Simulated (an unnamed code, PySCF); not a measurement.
System: C3H11NSi (charge 0, singlet). SMILES: C[Si](C)(C)N
Geometry from a B3LYP-D3(BJ)/def2-TZVP (unnamed code) optimisation:
```
Si
N 1 1.7334
H 2 1.0084 1 120.21
H 2 1.0084 3 110.34 1 146.80
C 1 1.8740 2 107.06 3 -48.36
H 5 1.0916 1 111.08 2 -59.99
H 5 1.0925 6 108.17 1 122.09
H 5 1.0933 6 107.85 7 115.79
C 1 1.8740 2 107.06 3 -168.09
H 9 1.0916 1 111.08 2 59.99
H 9 1.0925 10 108.17 1 -122.09
H 9 1.0933 10 107.85 11 -115.79
C 1 1.8817 2 113.90 3 71.78
H 13 1.0929 1 111.16 2 -59.91
H 13 1.0929 14 107.60 1 -121.92
H 13 1.0934 14 107.68 15 -115.82
```
Charge 0, spin multiplicity 1.


Wanted: enthalpy of formation at 298 K (from the atomisation energy, B3LYP-D3(BJ)/def2-TZVP harmonic zero-point and thermal terms from PySCF, and the atoms' enthalpies of formation in the G2/97 table, which holds older values for B and Si; no spin-orbit terms, and no core term in the frozen-core levels), in eV. Cores are frozen in the correlated levels unless marked. Open shells are spin-unrestricted. No spin-orbit coupling. Non-relativistic. The coupled-cluster limit lacks core correlation, which all-electron functionals hold. CBS(X,Y): correlation extrapolated as X^-3; Hartree-Fock from the larger set.

```tsv
level	program	enthalpy of formation at 298 K (eV)
B97M-V/def2-TZVPD	unnamed code	-2.52
PBE0-D3(BJ)/def2-TZVP	unnamed code + dftd3	-2.50
BHLYP/def2-TZVPD	unnamed code	-0.95
r2SCAN0-D4/def2-TZVPD	unnamed code + dftd4	-1.93
```

Question: What does CCSD(T)/CBS(cc-pV(T+d)Z,cc-pV(Q+d)Z) (unnamed code) give?

Answer: -2.56 eV, so r2SCAN0-D4/def2-TZVPD differs from it by 0.63 eV.
